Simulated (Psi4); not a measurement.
# wB97X/cc-pVDZ run of Si2H6O (disiloxane), part 2 of 2

Psi4 1.11.

## 3. The distorted shape: energy and gradient at wB97X/cc-pVDZ

The input, calc.inp:

```
memory 2.2 GB

molecule mol {
  0 1
  Si    -0.880661     1.196907    -1.020638
  O      0.425550     0.090990    -0.245380
  Si     0.775570    -1.038810     0.881750
  H     -1.957641     0.370827    -1.626778
  H     -0.231011     2.016667    -2.071338
  H     -1.476541     2.087007     0.010212
  H      2.224270    -1.343130     0.800010
  H     -0.009310    -2.275600     0.628780
  H      0.448290    -0.527870     2.238910
  symmetry c1
}

set basis cc-pVDZ
set puream true
set e_convergence 1e-09
set d_convergence 1e-08
set scf_type pk
set dft_radial_points 99
set dft_spherical_points 590

e_tot, wfn = gradient("wb97x", return_wfn=True)
oeprop(wfn, "QUADRUPOLE", "WIBERG_LOWDIN_INDICES", "MULLIKEN_CHARGES", title="WB97X")
```

Launch:

```bash
$ psi4 -n 1 calc.inp calc.out
```

calc.out:

```text
Psi4 1.11 release

gradient() will perform analytic gradient computation.

   => Loading Basis Set <=

    Name: CC-PVDZ
    Role: ORBITAL
    Keyword: BASIS

         ---------------------------------------------------------
                                   SCF
                              RKS Reference
                        1 Threads,   2098 MiB Core
         ---------------------------------------------------------

  ==> Geometry <==

    Molecular point group: c1
    Full point group: C1

    Geometry (in Angstrom), charge = 0, multiplicity = 1:

       Center              X                  Y                   Z               Mass
    ------------   -----------------  -----------------  -----------------  -----------------
         SI          -0.917287747868     1.117301190347    -0.920236928871    27.976926534650
         O            0.388923252132     0.011384190347    -0.144978928871    15.994914619570
         SI           0.738943252132    -1.118415809653     0.982151071129    27.976926534650
         H           -1.994267747868     0.291221190347    -1.526376928871     1.007825032230
         H           -0.267637747868     1.937061190347    -1.970936928871     1.007825032230
         H           -1.513167747868     2.007401190347     0.110613071129     1.007825032230
         H            2.187643252132    -1.422735809653     0.900411071129     1.007825032230
         H           -0.045936747868    -2.355205809653     0.729181071129     1.007825032230
         H            0.411663252132    -0.607475809653     2.339311071129     1.007825032230

  Running in c1 symmetry.

  Rotational constants: A =      1.13909  B =      0.08701  C =      0.08569 [cm^-1]
  Rotational constants: A =  34149.17107  B =   2608.60806  C =   2568.90031 [MHz]
  Nuclear repulsion =  151.324139051363659

  Charge       = 0
  Multiplicity = 1
  Electrons    = 42
  Nalpha       = 21
  Nbeta        = 21

  ==> Algorithm <==

  SCF Algorithm Type is PK.
  DIIS enabled.
  MOM disabled.
  Fractional occupation disabled.
  Guess Type is SAD.
  Energy threshold   = 1.00e-09
  Density threshold  = 1.00e-08
  Integral threshold = 1.00e-12

  ==> Primary Basis <==

  Basis Set: CC-PVDZ
    Blend: CC-PVDZ
    Number of shells: 40
    Number of basis functions: 80
    Number of Cartesian functions: 83
    Spherical Harmonics?: true
    Max angular momentum: 2

  ==> DFT Potential <==

   => LibXC <=

    Version 7.1.2

   => Composite Functional: WB97X <=

    wB97X Hyb-GGA Exchange-Correlation Functional

    Deriv               =              1
    GGA                 =           TRUE
    Meta                =          FALSE

    Exchange Hybrid     =           TRUE
    MP2 Hybrid          =          FALSE

   => Exchange-Correlation Functionals <=

    1.0000   wB97X range-separated functional

   => Exact (HF) Exchange <=

    0.8423            HF,LR [omega = 0.3000]
    0.1577               HF

   => LibXC Density Thresholds  <==

    XC_HYB_GGA_XC_WB97X:  1.00E-14

   => Molecular Quadrature <=

    Radial Scheme          =       TREUTLER
    Pruning Scheme         =           NONE
    Nuclear Scheme         =       TREUTLER

    Blocking Scheme        =         OCTREE
    BS radius alpha        =              1
    Pruning alpha          =              1
    Radial Points          =             99
    Spherical Points       =            590
    Total Points           =         499118
    Total Blocks           =           3587
    Max Points             =            256
    Max Functions          =             80
    Weights Tolerance      =       1.00E-15

  ==> Integral Setup <==

  Using in-core PK algorithm.
   Calculation information:
      Number of atoms:                   9
      Number of AO shells:              40
      Number of primitives:            152
      Number of atomic orbitals:        83
      Number of basis functions:        80

      Integral cutoff                 1.00e-12
      Number of threads:                 1

  Performing in-core PK
  Using 15751260 doubles for integral storage.
  We computed 320424 shell quartets total.
  Whereas there are 336610 unique shell quartets.

  Computing range-separated integrals for PK
  We computed 320424 wK shell quartets total.
  Whereas there are 336610 wK unique shell quartets.

  ==> DiskJK: Disk-Based J/K Matrices <==

    J tasked:                  Yes
    K tasked:                  Yes
    wK tasked:                 Yes
    Omega:               3.000E-01
    Memory [MiB]:              586
    Schwarz Cutoff:          1E-12

  Cached 100.0% of DFT collocation blocks in 0.964 [GiB].

  Minimum eigenvalue in the overlap matrix is 1.2852114655E-02.
  Reciprocal condition number of the overlap matrix is 3.2690006289E-03.
    Using symmetric orthogonalization.

  ==> Pre-Iterations <==

  SCF Guess: Superposition of Atomic Densities via on-the-fly atomic UHF (no occupation information).

   -------------------------
    Irrep   Nso     Nmo
   -------------------------
     A         80      80
   -------------------------
    Total      80      80
   -------------------------

  ==> Iterations <==

                        Total Energy        Delta E     RMS |[F,P]|

   @RKS iter SAD:  -656.84913576322333   -6.56849e+02   0.00000e+00
   @RKS iter   1:  -657.68538097543535   -8.36245e-01   6.94007e-03 DIIS/ADIIS
   @RKS iter   2:  -657.60585362710992    7.95273e-02   9.18802e-03 DIIS/ADIIS
   @RKS iter   3:  -657.81148159186682   -2.05628e-01   2.98596e-04 DIIS/ADIIS
   @RKS iter   4:  -657.81214587425552   -6.64282e-04   7.43361e-05 DIIS
   @RKS iter   5:  -657.81219650205662   -5.06278e-05   1.75195e-05 DIIS
   @RKS iter   6:  -657.81219912784900   -2.62579e-06   3.90972e-06 DIIS
   @RKS iter   7:  -657.81219923609945   -1.08250e-07   6.47535e-07 DIIS
   @RKS iter   8:  -657.81219923912568   -3.02623e-09   1.65173e-07 DIIS
   @RKS iter   9:  -657.81219923934520   -2.19529e-10   3.76088e-08 DIIS
   @RKS iter  10:  -657.81219923936510   -1.98952e-11   9.30683e-09 DIIS
  Energy and wave function converged.

  ==> Post-Iterations <==

   Electrons on quadrature grid:
      Ntotal   =   42.0000001170 ; deviation = 1.170e-07

    Orbital Energies [Eh]
    ---------------------

    Doubly Occupied:

       1A    -66.197387     2A    -66.155166     3A    -19.192839
       4A     -5.437639     5A     -5.399652     6A     -3.795902
       7A     -3.792590     8A     -3.792558     9A     -3.757656
      10A     -3.754557    11A     -3.754539    12A     -1.077651
      13A     -0.697899    14A     -0.631837    15A     -0.515764
      16A     -0.496532    17A     -0.495950    18A     -0.457240
      19A     -0.456754    20A     -0.393281    21A     -0.387467

    Virtual:

      22A      0.066266    23A      0.136045    24A      0.142320
      25A      0.144580    26A      0.150456    27A      0.180724
      28A      0.183790    29A      0.201212    30A      0.335776
      31A      0.340639    32A      0.366508    33A      0.370612
      34A      0.373163    35A      0.400767    36A      0.426447
      37A      0.439847    38A      0.473259    39A      0.475297
      40A      0.492326    41A      0.553947    42A      0.561822
      43A      0.567999    44A      0.575182    45A      0.612164
      46A      0.626185    47A      0.703241    48A      0.832434
      49A      0.959273    50A      0.969173    51A      0.988385
      52A      1.000883    53A      1.004722    54A      1.208951
      55A      1.221298    56A      1.328730    57A      1.357166
      58A      1.437668    59A      1.456458    60A      1.522849
      61A      1.581376    62A      1.582813    63A      1.592536
      64A      1.703177    65A      1.737686    66A      1.759604
      67A      1.768354    68A      1.846615    69A      1.941995
      70A      1.951789    71A      2.009209    72A      2.071700
      73A      2.080048    74A      2.098534    75A      2.109380
      76A      2.768070    77A      2.769303    78A      2.849027
      79A      2.950617    80A      3.169115

    Final Occupation by Irrep:
              A
    DOCC [    21 ]
    NA   [    21 ]
    NB   [    21 ]

  @RKS Final Energy:  -657.81219923936510

   => Energetics <=

    Nuclear Repulsion Energy =            151.3241390513636588
    One-Electron Energy =               -1210.6682367474197690
    Two-Electron Energy =                 440.4931137370942338
    DFT Exchange-Correlation Energy =     -38.9612152804032803
    Empirical Dispersion Energy =           0.0000000000000000
    VV10 Nonlocal Energy =                  0.0000000000000000
    Total Energy =                       -657.8121992393649862

Computation Completed

Properties will be evaluated at   0.000000,   0.000000,   0.000000 [a0]

Properties computed using the SCF density matrix

 Multipole Moments:

 ------------------------------------------------------------------------------------
     Multipole            Electronic (a.u.)      Nuclear  (a.u.)        Total (a.u.)
 ------------------------------------------------------------------------------------

 L = 1.  Multiply by 2.5417464519 to convert [e a0] to [Debye]
 Dipole X            :          0.6656063           -1.1473291           -0.4817228
 Dipole Y            :          0.4900336           -0.1403405            0.3496931
 Dipole Z            :         -0.7673241            0.5464502           -0.2208739
 Magnitude           :                                                    0.6349232

 ------------------------------------------------------------------------------------

	total time  =         26 seconds =       0.43 minutes

         ------------------------------------------------------------
                                   SCF GRAD
         ------------------------------------------------------------

  ==> Geometry <==

    Molecular point group: c1
    Full point group: C1

    Geometry (in Angstrom), charge = 0, multiplicity = 1:

       Center              X                  Y                   Z               Mass
    ------------   -----------------  -----------------  -----------------  -----------------
         SI          -0.917287747868     1.117301190347    -0.920236928871    27.976926534650
         O            0.388923252132     0.011384190347    -0.144978928871    15.994914619570
         SI           0.738943252132    -1.118415809653     0.982151071129    27.976926534650
         H           -1.994267747868     0.291221190347    -1.526376928871     1.007825032230
         H           -0.267637747868     1.937061190347    -1.970936928871     1.007825032230
         H           -1.513167747868     2.007401190347     0.110613071129     1.007825032230
         H            2.187643252132    -1.422735809653     0.900411071129     1.007825032230
         H           -0.045936747868    -2.355205809653     0.729181071129     1.007825032230
         H            0.411663252132    -0.607475809653     2.339311071129     1.007825032230

  Nuclear repulsion =  151.324139051363659

  ==> Basis Set <==

  Basis Set: CC-PVDZ
    Blend: CC-PVDZ
    Number of shells: 40
    Number of basis functions: 80
    Number of Cartesian functions: 83
    Spherical Harmonics?: true
    Max angular momentum: 2

  ==> DirectJKGrad: Integral-Direct SCF Gradients <==

    Gradient:                    1
    J tasked:                  Yes
    K tasked:                  Yes
    wK tasked:                 Yes
    Omega:               3.000E-01
    Integrals threads:           1
    Schwarz Cutoff:          1E-12

  ==> DFT Potential <==

   => LibXC <=

    Version 7.1.2

   => Composite Functional: WB97X <=

    wB97X Hyb-GGA Exchange-Correlation Functional

    Deriv               =              1
    GGA                 =           TRUE
    Meta                =          FALSE

    Exchange Hybrid     =           TRUE
    MP2 Hybrid          =          FALSE

   => Exchange-Correlation Functionals <=

    1.0000   wB97X range-separated functional

   => Exact (HF) Exchange <=

    0.8423            HF,LR [omega = 0.3000]
    0.1577               HF

   => LibXC Density Thresholds  <==

    XC_HYB_GGA_XC_WB97X:  1.00E-14

   => Molecular Quadrature <=

    Radial Scheme          =       TREUTLER
    Pruning Scheme         =           NONE
    Nuclear Scheme         =       TREUTLER

    Blocking Scheme        =         OCTREE
    BS radius alpha        =              1
    Pruning alpha          =              1
    Radial Points          =             99
    Spherical Points       =            590
    Total Points           =         499118
    Total Blocks           =           3587
    Max Points             =            256
    Max Functions          =             80
    Weights Tolerance      =       1.00E-15

  -Total Gradient:
     Atom            X                  Y                   Z
    ------   -----------------  -----------------  -----------------
       1       -0.042711160383     0.039593277061    -0.029086670679
       2        0.050422622460    -0.059721101768     0.048661420387
       3        0.001279541765     0.008513100537    -0.009771006981
       4       -0.000645665844     0.003682244793    -0.000266047754
       5       -0.004532396255     0.001035906687     0.000242179997
       6       -0.001541780819     0.000398281527    -0.003365629032
       7       -0.004426230443     0.001340872649    -0.000194153949
       8        0.001769101557     0.005119493946    -0.000673284122
       9        0.000407499021    -0.000037662987    -0.005470489652

	total time  =         36 seconds =       0.60 minutes

Properties will be evaluated at   0.000000,   0.000000,   0.000000 [a0]

Properties computed using the WB97X density matrix

 Multipole Moments:

 ------------------------------------------------------------------------------------
     Multipole            Electronic (a.u.)      Nuclear  (a.u.)        Total (a.u.)
 ------------------------------------------------------------------------------------

 L = 1.  Multiply by 2.5417464519 to convert [e a0] to [Debye]
 Dipole X            :          0.6656063           -1.1473291           -0.4817228
 Dipole Y            :          0.4900336           -0.1403405            0.3496931
 Dipole Z            :         -0.7673241            0.5464502           -0.2208739
 Magnitude           :                                                    0.6349232

 L = 2.  Multiply by 1.3450342976 to convert [e a0^2] to [Debye ang]
 Quadrupole XX       :       -140.1046662          114.0248707          -26.0797955
 Quadrupole XY       :        117.8109041         -118.8246693           -1.0137652
 Quadrupole XZ       :        -98.4883720           99.3848547            0.8964827
 Quadrupole YY       :       -206.9443929          181.3991403          -25.5452525
 Quadrupole YZ       :        135.5832971         -136.5785260           -0.9952289
 Quadrupole ZZ       :       -163.7065179          137.7360452          -25.9704727
 Traceless XX        :         30.1471928          -30.3618147           -0.2146219
 Traceless YY        :        -36.6925339           37.0124549            0.3199210
 Traceless ZZ        :          6.5453411           -6.6506402           -0.1052991

 ------------------------------------------------------------------------------------
  Mulliken Charges: (a.u.)
   Center  Symbol    Alpha    Beta     Spin     Total
       1    SI     6.73311  6.73311  0.00000  0.53379
       2     O     4.28644  4.28644  0.00000 -0.57289
       3    SI     6.74189  6.74189  0.00000  0.51623
       4     H     0.52988  0.52988  0.00000 -0.05975
       5     H     0.52646  0.52646  0.00000 -0.05292
       6     H     0.52996  0.52996  0.00000 -0.05991
       7     H     0.54541  0.54541  0.00000 -0.09083
       8     H     0.55332  0.55332  0.00000 -0.10664
       9     H     0.55354  0.55354  0.00000 -0.10707

   Total alpha = 21.00000, Total beta = 21.00000, Total charge = -0.00000

  Wiberg Bond Indices using Orthogonal Lowdin Orbitals:

  Irrep: 1 Size: 9 x 9

                 1                   2                   3                   4                   5

    1     0.00000000000000     1.11349513806370     0.07637549813800     0.99511002745206     1.00048056751100
    2     1.11349513806370     0.00000000000000     1.48588752201392     0.01756727608330     0.01335701019729
    3     0.07637549813800     1.48588752201392     0.00000000000000     0.00462977530523     0.00416943004779
    4     0.99511002745206     0.01756727608330     0.00462977530523     0.00000000000000     0.01434044336932
    5     1.00048056751100     0.01335701019729     0.00416943004779     0.01434044336932     0.00000000000000
    6     0.99497524239311     0.01767027943241     0.00467835246827     0.01426595999849     0.01431406202868
    7     0.00900844388249     0.01782291636079     0.98934091734531     0.00021019770307     0.00005518808896
    8     0.00506986047999     0.02393489212021     0.98602501088064     0.00025657216164     0.00011240034931
    9     0.00503282853616     0.02405839212411     0.98594237466674     0.00006419753854     0.00009708015725

                 6                   7                   8                   9

    1     0.99497524239311     0.00900844388249     0.00506986047999     0.00503282853616
    2     0.01767027943241     0.01782291636079     0.02393489212021     0.02405839212411
    3     0.00467835246827     0.98934091734531     0.98602501088064     0.98594237466674
    4     0.01426595999849     0.00021019770307     0.00025657216164     0.00006419753854
    5     0.01431406202868     0.00005518808896     0.00011240034931     0.00009708015725
    6     0.00000000000000     0.00019197991767     0.00006647451443     0.00026837784665
    7     0.00019197991767     0.00000000000000     0.01412104299694     0.01408217009361
    8     0.00006647451443     0.01412104299694     0.00000000000000     0.01410903432047
    9     0.00026837784665     0.01408217009361     0.01410903432047     0.00000000000000

  Atomic Valences:

 #  #
 Irrep: 1
      1:    4.199547606456507
      2:    2.713793426395730
      3:    4.537048880865895
      4:    1.046444449611643
      5:    1.046926181749611
      6:    1.046430728599710
      7:    1.044832856388845
      8:    1.043695287823631
      9:    1.043654455283544

    Psi4 run time: 0:01:02.31
```

It took 64 s on 1 thread of Intel Xeon at 2.60GHz (Ice Lake), shared host; peak memory 1.4 GiB.

## 4. Results

This closing draws on all 2 parts.

Level: wB97X/cc-pVDZ.

```
                                                          quantity          value
                                         first shape: total energy  -657.82788 Eh
                                        first shape: dipole moment         0.37 D
                                          first shape: HOMO energy      -10.95 eV
                                          first shape: LUMO energy        2.35 eV
                                        first shape: HOMO–LUMO gap       13.30 eV
                                     distorted shape: total energy  -657.81220 Eh
                                    distorted shape: dipole moment         1.61 D
                                      distorted shape: HOMO energy      -10.54 eV
                                      distorted shape: LUMO energy        1.80 eV
                                    distorted shape: HOMO–LUMO gap       12.35 eV
                         distorted shape: largest force on an atom     4.734 eV/Å
energy change with the Si1–O2 bond stretched from 1.634 to 1.879 Å       0.427 eV
```

**Reading.** With the Si1–O2 bond stretched from 1.634 to 1.879 Å the energy rises by 0.43 eV (41.2 kJ/mol). The first shape isn't relaxed at this level, so the change isn't measured from a minimum.
